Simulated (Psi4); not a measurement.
# M06-L/cc-pV(T+d)Z run of SiH3OF (SMILES O[SiH2]F)

Aim: the vertical ionisation energy of SiH3OF at M06-L/cc-pV(T+d)Z, from 2 runs. 

The results are computed with Psi4 1.11.

## Step 1: The molecule

SiH3OF has 6 atoms, charge 0, and is taken as a singlet. As SMILES, `O[SiH2]F`. The shape is that of a PBE0-D4/def2-TZVP optimisation. This is one conformer, not always the lowest.

Bond lengths: O1–Si2 1.630 Å, Si2–F3 1.596 Å, O1–H4 0.958 Å, Si2–H5 1.474 Å, Si2–H6 1.482 Å. Angles: O1–Si2–F3 111.0°, O1–Si2–H5 106.4°, O1–Si2–H6 111.7°, F3–Si2–H5 108.2°, F3–Si2–H6 106.0°, Si2–O1–H4 119.1°, H5–Si2–H6 113.7°.

## Step 2: A single-point energy at M06-L/cc-pV(T+d)Z

File fh3osi.py:

```python
import psi4

psi4.set_memory(1600000000)
psi4.set_num_threads(1)
psi4.core.set_output_file('fh3osi.out', False)

geom = psi4.geometry("""
0 1
O     -0.853500    -0.209200    -0.924100
Si     0.378300    -0.009300     0.123900
F      0.180800    -0.922800     1.417800
H     -1.714200     0.150200    -0.705600
H      1.595600    -0.458500    -0.575800
H      0.455100     1.385600     0.617600
symmetry c1
""")

psi4.set_options({
    'basis': 'cc-pV(T+d)Z',
    'puream': True,
    'scf_type': 'pk',
    'dft_radial_points': 99,
    'dft_spherical_points': 590,
})

e_tot = psi4.energy("M06-L", molecule=geom)
print(f'M06-L energy: {e_tot:.10f} Eh')
```

Command:

```
$ python fh3osi.py
```

fh3osi.out:

```text
[...]
  Running in c1 symmetry.
[...]
  Nuclear repulsion =  119.528429804854525
[...]
  Multiplicity = 1
[...]
  Nalpha       = 17
  Nbeta        = 17
[...]
    Number of basis functions: 141
[...]
   @RKS iter   1:  -466.30257707657279   -2.99986e-01   5.81954e-03 DIIS/ADIIS
[...]
   @RKS iter   9:  -466.52371266815771   -1.21938e-08   3.24945e-07 DIIS
[...]
    Orbital Energies [Eh]
    ---------------------
    Doubly Occupied:
       1A    -65.878794     2A    -24.492061     3A    -18.988473
       4A     -5.282204     5A     -3.593048     6A     -3.591069
       7A     -3.589427     8A     -1.166254     9A     -0.999534
      10A     -0.546101    11A     -0.472334    12A     -0.412689
      13A     -0.405411    14A     -0.380261    15A     -0.343580
      16A     -0.316695    17A     -0.298376
[...]
  @RKS Final Energy:  -466.52371266815771
   => Energetics <=
    Nuclear Repulsion Energy =            119.5284298048545253
    One-Electron Energy =                -884.3084605447648983
    Two-Electron Energy =                 339.4747110598173094
    DFT Exchange-Correlation Energy =     -41.2183929880646716
    Empirical Dispersion Energy =           0.0000000000000000
    VV10 Nonlocal Energy =                  0.0000000000000000
    Total Energy =                       -466.5237126681577138
[...]
 Multipole Moments:
 ------------------------------------------------------------------------------------
     Multipole            Electronic (a.u.)      Nuclear  (a.u.)        Total (a.u.)
 ------------------------------------------------------------------------------------
 L = 1.  Multiply by 2.5417464519 to convert [e a0] to [Debye]
 Dipole X            :         -0.4697470            0.1287650           -0.3409820
 Dipole Y            :         -1.9643853            2.4552553            0.4908700
 Dipole Z            :          2.2636537           -2.3910241           -0.1273705
 Magnitude           :                                                    0.6111017
[...]
```

On the terminal:

```text
M06-L energy: -466.5237126682 Eh
```

It took 38 s on 1 thread of INTEL XEON PLATINUM 8581C at 2.10GHz (Emerald Rapids), shared host; peak memory 1.3 GiB.

## Step 3: The doublet cation at the same level

File run.py:

```python
import psi4

psi4.set_memory('1600 MB')
psi4.set_num_threads(1)
psi4.set_output_file('output.dat', False)

molecule = psi4.geometry("""
1 2
O     -0.853500    -0.209200    -0.924100
Si     0.378300    -0.009300     0.123900
F      0.180800    -0.922800     1.417800
H     -1.714200     0.150200    -0.705600
H      1.595600    -0.458500    -0.575800
H      0.455100     1.385600     0.617600
symmetry c1
""")

psi4.set_options(dict(reference='uks', puream=True, scf_type='pk', dft_radial_points=99, dft_spherical_points=590, maxiter=100))

result = psi4.energy('m06-l/cc-pV(T+d)Z', molecule=molecule)
print(f'm06-l/cc-pV(T+d)Z energy: {result:.10f} Eh')
for k, v in sorted(psi4.core.scalar_variables().items()):
    print(f'{k:45s} {v:18.10f}')
```

Command:

```
$ python run.py
```

output.dat:

```text
[...]
  Running in c1 symmetry.
[...]
  Nuclear repulsion =  119.528429804854525
[...]
  Multiplicity = 2
[...]
  Nalpha       = 17
  Nbeta        = 16
[...]
    Number of basis functions: 141
[...]
   @UKS iter   1:  -465.89183739779946    1.10753e-01   5.41825e-03 DIIS/ADIIS
[...]
   @UKS iter  14:  -466.09592650891165   -5.12380e-08   1.40657e-07 DIIS
[...]
   @S^2 Observed:                7.565136839E-01
[...]
    Orbital Energies [Eh]
    ---------------------
    Alpha Occupied:
       1A    -66.170965     2A    -24.761115     3A    -19.300479
       4A     -5.574426     5A     -3.884702     6A     -3.883683
       7A     -3.882193     8A     -1.427198     9A     -1.300669
      10A     -0.832427    11A     -0.753624    12A     -0.693120
      13A     -0.674667    14A     -0.650189    15A     -0.629103
      16A     -0.606052    17A     -0.603270
    Alpha Virtual:
      18A     -0.227406    19A     -0.224086    20A     -0.183013
      21A     -0.150889    22A     -0.125801    23A     -0.034845
      24A     -0.016936    25A     -0.009137    26A      0.050534
[...]
  @UKS Final Energy:  -466.09592650891165
   => Energetics <=
    Nuclear Repulsion Energy =            119.5284298048545253
    One-Electron Energy =                -874.7390322194220289
    Two-Electron Energy =                 329.9531743733589337
    DFT Exchange-Correlation Energy =     -40.8384984677031326
    Empirical Dispersion Energy =           0.0000000000000000
    VV10 Nonlocal Energy =                  0.0000000000000000
    Total Energy =                       -466.0959265089116457
  UHF NO Occupations:
  HONO-2 :   15  A 1.9991019
  HONO-1 :   16  A 1.9980791
[...]
 Multipole Moments:
 ------------------------------------------------------------------------------------
     Multipole            Electronic (a.u.)      Nuclear  (a.u.)        Total (a.u.)
 ------------------------------------------------------------------------------------
 L = 1.  Multiply by 2.5417464519 to convert [e a0] to [Debye]
 Dipole X            :         -0.1370241            0.1287650           -0.0082591
 Dipole Y            :         -1.1967083            2.4552553            1.2585470
 Dipole Z            :          1.8141355           -2.3910241           -0.5768887
 Magnitude           :                                                    1.3844888
[...]
```

The script printed:

```text
m06-l/cc-pV(T+d)Z energy: -466.0959265089 Eh
CURRENT ENERGY                                   -466.0959265089
CURRENT REFERENCE ENERGY                         -466.0959265089
DD SOLVATION ENERGY                                 0.0000000000
DFT FUNCTIONAL TOTAL ENERGY                      -466.0959265089
DFT TOTAL ENERGY                                 -466.0959265089
DFT VV10 ENERGY                                     0.0000000000
DFT XC ENERGY                                     -40.8384984677
GRID ELECTRONS ALPHA                               17.0000012141
GRID ELECTRONS BETA                                16.0000010762
GRID ELECTRONS TOTAL                               33.0000022904
NUCLEAR REPULSION ENERGY                          119.5284298049
ONE-ELECTRON ENERGY                              -874.7390322194
PCM POLARIZATION ENERGY                             0.0000000000
PE ENERGY                                           0.0000000000
SCF ITERATION ENERGY                             -466.0959265089
SCF ITERATIONS                                     14.0000000000
SCF TOTAL ENERGY                                 -466.0959265089
TWO-ELECTRON ENERGY                               329.9531743734
XC GRID RADIAL POINTS                              99.0000000000
XC GRID SPHERICAL POINTS                          590.0000000000
XC GRID TOTAL POINTS                           336151.0000000000
```

Wall time 72 s (1 thread of INTEL XEON PLATINUM 8581C at 2.10GHz (Emerald Rapids), shared host); peak memory 1.3 GiB.

## Step 4: Summary of results

At M06-L/cc-pV(T+d)Z:

```
                                          quantity          value
                      singlet SiH3OF: total energy  -466.52371 Eh
                     singlet SiH3OF: dipole moment         1.55 D
                       singlet SiH3OF: HOMO energy       -8.12 eV
                       singlet SiH3OF: LUMO energy        0.37 eV
                     singlet SiH3OF: HOMO–LUMO gap        8.48 eV
                      doublet cation: total energy  -466.09593 Eh
doublet cation: HOMO energy (highest over α and β)      -15.78 eV
 doublet cation: LUMO energy (lowest over α and β)      -15.14 eV
                              doublet cation: ⟨S²⟩          0.757
vertical ionisation energy (to the doublet cation)      11.641 eV
```

What this shows: The vertical ionisation energy comes to 11.64 eV (1123 kJ/mol). −ε(HOMO) before ionisation, 8.12 eV, is 3.52 eV below this ionisation energy.
